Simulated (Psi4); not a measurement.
# CH2F2O (SMILES OC(F)F): wB97X-D/3-21G (sweep point 2)

Aim: the vertical singlet–triplet gap of CH2F2O at wB97X-D/3-21G (sweep point 2), from 2 runs. 

The results are computed with Psi4 1.11.

13 further runs of the same task are left out: 10 that didn't finish, 3 set aside as unsound or not needed.

### 1 The structure to begin with

CH2F2O has 6 atoms, charge 0, and is taken as a singlet. As SMILES, `OC(F)F`. The coordinates come from a PBE0-D4/def2-TZVP relaxation. This is one conformer, not always the lowest.

Bond lengths: O1–C2 1.346 Å, C2–F3 1.355 Å, C2–F4 1.355 Å, O1–H5 0.966 Å, C2–H6 1.091 Å. Angles: O1–C2–F3 111.4°, O1–C2–F4 111.4°, F3–C2–F4 105.7°, O1–C2–H6 109.4°, F3–C2–H6 109.4°, F4–C2–H6 109.4°, C2–O1–H5 108.8°.

### 2 A single-point energy at wB97X-D/3-21G (sweep point 2)

input.inp reads:

```
memory 1600 mb

molecule molecule1 {
  0 1
  O      0.095100     0.985600    -0.438500
  C      0.060600    -0.137800     0.302200
  F      0.876300    -1.092500    -0.208200
  F     -1.179700    -0.684300     0.315100
  H     -0.176600     0.772900    -1.340300
  H      0.366200     0.092100     1.323500
  symmetry c1
}

set {
  basis 3-21G
  puream true
  scf_type pk
  dft_radial_points 99
  dft_spherical_points 590
}

energy('wb97x-d')
```

Launch:

```bash
$ psi4 -i input.inp -o input.out -n 1
```

input.out:

```text
[...]
  Running in c1 symmetry.
[...]
  Nuclear repulsion =  134.988354426899463
[...]
  Multiplicity = 1
[...]
  Nalpha       = 17
  Nbeta        = 17
[...]
    Number of basis functions: 40
[...]
   @RKS iter   1:  -312.31211923161015   -3.55870e-01   1.35052e-02 ADIIS/DIIS
[...]
   @RKS iter   8:  -312.41652283917836   -6.54546e-09   1.84283e-07 DIIS
[...]
    Orbital Energies [Eh]
    ---------------------
    Doubly Occupied:
       1A    -24.694359     2A    -24.693348     3A    -19.202579
       4A    -10.444176     5A     -1.371531     6A     -1.292024
       7A     -1.185560     8A     -0.791678     9A     -0.672125
      10A     -0.647793    11A     -0.630305    12A     -0.524886
      13A     -0.493794    14A     -0.468495    15A     -0.455352
      16A     -0.448216    17A     -0.414165
[...]
  @RKS Final Energy:  -312.41652283917836
   => Energetics <=
    Nuclear Repulsion Energy =            134.9883544268994626
    One-Electron Energy =                -700.8185703201459091
    Two-Electron Energy =                 278.5099937312896827
    DFT Exchange-Correlation Energy =     -25.0955313545986236
    Empirical Dispersion Energy =          -0.0007693226230040
    VV10 Nonlocal Energy =                  0.0000000000000000
    Total Energy =                       -312.4165228391783558
[...]
 Multipole Moments:
 ------------------------------------------------------------------------------------
     Multipole            Electronic (a.u.)      Nuclear  (a.u.)        Total (a.u.)
 ------------------------------------------------------------------------------------
 L = 1.  Multiply by 2.5417464519 to convert [e a0] to [Debye]
 Dipole X            :         -0.4827343            0.4640744           -0.0186599
 Dipole Y            :         -2.3013497            2.4898762            0.1885264
 Dipole Z            :         -0.1013864           -0.1188417           -0.2202281
 Magnitude           :                                                    0.2905010
[...]
```

Run time: 5.7 s. Hardware: 1 thread of Intel Xeon 6975P-C (Granite Rapids), shared host; peak memory 0.54 GiB.

### 3 The triplet

calc.dat reads:

```
memory 1600 mb

molecule molecule1 {
  0 3
  O      0.095100     0.985600    -0.438500
  C      0.060600    -0.137800     0.302200
  F      0.876300    -1.092500    -0.208200
  F     -1.179700    -0.684300     0.315100
  H     -0.176600     0.772900    -1.340300
  H      0.366200     0.092100     1.323500
  symmetry c1
}

set globals {
  basis 3-21G
  reference uks
  puream true
  scf_type pk
  dft_radial_points 99
  dft_spherical_points 590
  maxiter 150
}

energy('wb97x-d')
print_variables()
```

Launch:

```bash
$ psi4 -n 1 calc.dat calc.out
```

calc.out:

```text
[...]
  Running in c1 symmetry.
[...]
  Nuclear repulsion =  134.988354426899463
[...]
  Multiplicity = 3
[...]
  Nalpha       = 18
  Nbeta        = 16
[...]
    Number of basis functions: 40
[...]
   @UKS iter   1:  -311.77783140870156    1.78418e-01   1.55179e-02 DIIS/ADIIS
[...]
   @UKS iter  13:  -312.04974993489287   -1.58872e-08   5.59386e-07 DIIS
[...]
   @S^2 Observed:                2.002850597E+00
[...]
    Orbital Energies [Eh]
    ---------------------
    Alpha Occupied:
       1A    -24.758512     2A    -24.757502     3A    -19.353274
       4A    -10.498245     5A     -1.435580     6A     -1.349672
       7A     -1.312558     8A     -0.859928     9A     -0.739802
      10A     -0.715101    11A     -0.709683    12A     -0.611010
      13A     -0.598697    14A     -0.551012    15A     -0.536444
      16A     -0.518116    17A     -0.501770    18A     -0.068013
    Alpha Virtual:
      19A      0.195720    20A      0.199949    21A      0.243626
      22A      0.276735    23A      0.689167    24A      0.695510
      25A      0.832251    26A      0.964375    27A      1.072176
[...]
  @UKS Final Energy:  -312.04974993489287
   => Energetics <=
    Nuclear Repulsion Energy =            134.9883544268994626
    One-Electron Energy =                -698.2112296024678244
    Two-Electron Energy =                 276.1755034363569052
    DFT Exchange-Correlation Energy =     -25.0016088730584336
    Empirical Dispersion Energy =          -0.0007693226230040
    VV10 Nonlocal Energy =                  0.0000000000000000
    Total Energy =                       -312.0497499348928727
[...]
 Multipole Moments:
 ------------------------------------------------------------------------------------
     Multipole            Electronic (a.u.)      Nuclear  (a.u.)        Total (a.u.)
 ------------------------------------------------------------------------------------
 L = 1.  Multiply by 2.5417464519 to convert [e a0] to [Debye]
 Dipole X            :         -0.1133583            0.4640744            0.3507161
 Dipole Y            :         -2.4610409            2.4898762            0.0288352
 Dipole Z            :          1.4746950           -0.1188417            1.3558533
 Magnitude           :                                                    1.4007753
[...]
```

Run time: 7.8 s. Hardware: 1 thread of Intel Xeon 6975P-C (Granite Rapids), shared host; peak memory 0.54 GiB.

### 4 Outcome

Level: wB97X-D/3-21G (sweep point 2).

| quantity | value |
| --- | --- |
| singlet: total energy | -312.41652 Eh |
| singlet: dipole moment | 0.74 D |
| singlet: HOMO energy | -11.27 eV |
| singlet: LUMO energy | 5.19 eV |
| singlet: HOMO–LUMO gap | 16.46 eV |
| singlet: dispersion energy | -2.02 kJ/mol |
| triplet: total energy | -312.04975 Eh |
| triplet: dipole moment | 3.56 D |
| triplet: HOMO energy (highest over α and β) | -1.85 eV |
| triplet: dispersion energy | -2.02 kJ/mol |
| triplet: ⟨S²⟩ | 2.003 |
| vertical energy of the triplet above the singlet | 9.980 eV |

At this shape the triplet lies 9.98 eV (963 kJ/mol) above the singlet.
